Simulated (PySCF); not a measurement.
# H3NO (hydroxylamine) at CCSDTQ/STO-3G

Aim: the energy change on altering one bond length of H3NO (hydroxylamine) at CCSDTQ/STO-3G, from 2 runs. 

The calculation is run with PySCF 2.14.0.

### 1 Starting point

H3NO has 5 atoms, charge 0, and is taken as a singlet. As SMILES, `NO`. The shape is that of a GFN2-xTB optimisation. This is one conformer, not always the lowest.

Bond lengths: N1–O2 1.432 Å, N1–H3 1.020 Å, N1–H4 1.020 Å, O2–H5 0.966 Å. Angles: N1–O2–H5 105.0°, O2–N1–H3 105.6°, O2–N1–H4 105.6°, H3–N1–H4 107.4°.

### 2 The energy at CCSDTQ/STO-3G

The input, input.py:

```python
# hydroxylamine
from pyscf import gto, cc

mol = gto.Mole()
mol.atom = '''
N   -0.178910  -0.366440  -0.312920
O    0.371730   0.674250   0.501760
H   -0.161770  -1.206140   0.265260
H   -1.156690  -0.114310  -0.454620
H    1.125640   1.012630   0.000530
'''
mol.basis = 'sto-3g'
mol.verbose = 3
mol.max_memory = 1860
mol.build()

mf = mol.RHF()
mf.conv_tol = 1e-10
mf.kernel()
if not mf.converged:
    mf = mf.newton().run(mf.mo_coeff, mf.mo_occ)

mycc = cc.CCSDTQ(mf, frozen=2)
mycc.kernel()
energy = mycc.e_tot
print('E = %.10f Eh' % energy)
```

Launch:

```
$ OMP_NUM_THREADS=1 python input.py
```

The log of the run:

```text
converged SCF energy = -129.25979664587
_make_eris_incore_RCCSDTQ
RCCSDTQ converged
E(RCCSDTQ) = -129.3717116832975   E_corr = -0.1119150374278525
E_corr(same-spin) = -0.00562074246775388
E_corr(oppo-spin) = -0.106294294960099
E = -129.3717116833 Eh
```

Wall time 6.3 s (1 thread of Arm Neoverse V1, shared host); peak memory 0.13 GiB.

### 3 The distorted shape, same level

The input, run.py:

```python
from pyscf import gto, scf, cc

molecule = gto.M(
    atom='''
N     -2.902542    -1.843483     1.113617
O     -1.861983     0.123136     2.653140
H     -2.870152    -3.430286     2.206219
H     -4.750278    -1.367026     0.845843
H      2.127151     1.913593     0.001002
''',
    spin=0,
    basis='sto-3g',
    verbose=4,
    unit='bohr',
    max_memory=1860,
)

myscf = scf.RHF(molecule)
myscf.conv_tol = 1e-10
myscf.kernel()
if not myscf.converged:
    myscf = myscf.newton().run(myscf.mo_coeff, myscf.mo_occ)

mycc = cc.CCSDTQ(myscf, frozen=2)
mycc.kernel()
e_final = mycc.e_tot
print('E(%s) = %.9f' % ('CCSDTQ', e_final))
```

Launch:

```
$ OMP_NUM_THREADS=1 python run.py
```

The log of the run:

```text
PySCF version 2.14.0

[INPUT] num. atoms = 5
[INPUT] num. electrons = 18
[INPUT] charge = 0
[INPUT] spin (= nelec alpha-beta = 2S) = 0
[INPUT] symmetry False subgroup None
[INPUT] Mole.unit = bohr
[INPUT] Symbol           X                Y                Z      unit          X                Y                Z       unit  Magmom
[INPUT]  1 N     -1.535959080138  -0.975529192318   0.589300738093 AA   -2.902542000000  -1.843483000000   1.113617000000 Bohr   0.0
[INPUT]  2 O     -0.985318970720   0.065160765044   1.403981225380 AA   -1.861983000000   0.123136000000   2.653140000000 Bohr   0.0
[INPUT]  3 H     -1.518819030276  -1.815229178138   1.167480817099 AA   -2.870152000000  -3.430286000000   2.206219000000 Bohr   0.0
[INPUT]  4 H     -2.513738863135  -0.723399005935   0.447600839616 AA   -4.750278000000  -1.367026000000   0.845843000000 Bohr   0.0
[INPUT]  5 H      1.125639833386   1.012629806576   0.000530235565 AA    2.127151000000   1.913593000000   0.001002000000 Bohr   0.0

nuclear repulsion = 35.5102127470231
number of shells = 9
number of NR pGTOs = 39
number of NR cGTOs = 13
basis = sto-3g
ecp = {}

[... 45 lines left out ...]
converged SCF energy = -128.886303706861
[... 22 lines left out ...]
Init t2, MP2 energy = -129.170433611336  E_corr(MP2) -0.284129904475
[... 31 lines left out ...]
RCCSDTQ converged
[... 3 lines left out ...]
E(CCSDTQ) = -129.246971649
```

Run time: 13 s. Hardware: 1 thread of Arm Neoverse V1, shared host; peak memory 0.12 GiB.

### 4 Summary of results

At CCSDTQ/STO-3G, 2 core orbitals frozen:

| quantity | value |
| --- | --- |
| first shape: total energy | -129.37171 Eh |
| first shape: dipole moment (Hartree–Fock density) | 0.38 D |
| first shape: HOMO energy (Hartree–Fock orbitals) | -9.02 eV |
| first shape: LUMO energy (Hartree–Fock orbitals) | 14.68 eV |
| first shape: HOMO–LUMO gap (Hartree–Fock orbitals) | 23.69 eV |
| first shape: correlation energy (2 core orbitals frozen) | -111.9 mEh |
| first shape: T1 diagnostic | 0.006 |
| distorted shape: total energy | -129.24697 Eh |
| distorted shape: dipole moment (Hartree–Fock density) | 2.13 D |
| distorted shape: HOMO energy (Hartree–Fock orbitals) | -4.61 eV |
| distorted shape: LUMO energy (Hartree–Fock orbitals) | 1.38 eV |
| distorted shape: HOMO–LUMO gap (Hartree–Fock orbitals) | 5.99 eV |
| distorted shape: correlation energy (2 core orbitals frozen) | -360.7 mEh |
| distorted shape: T1 diagnostic | 0.016 |
| energy change with the O2–H5 bond stretched from 0.966 to 2.706 Å | 3.394 eV |

What this shows: With the O2–H5 bond stretched from 0.966 to 2.706 Å the energy rises by 3.39 eV (328 kJ/mol). The first shape isn't relaxed at this level, so the change isn't measured from a minimum. The minimal basis adds a large error of its own. Mulliken charges (distorted shape) of the mean-field density run from -0.28 on N1 to +0.18 on H4; they depend strongly on the basis.
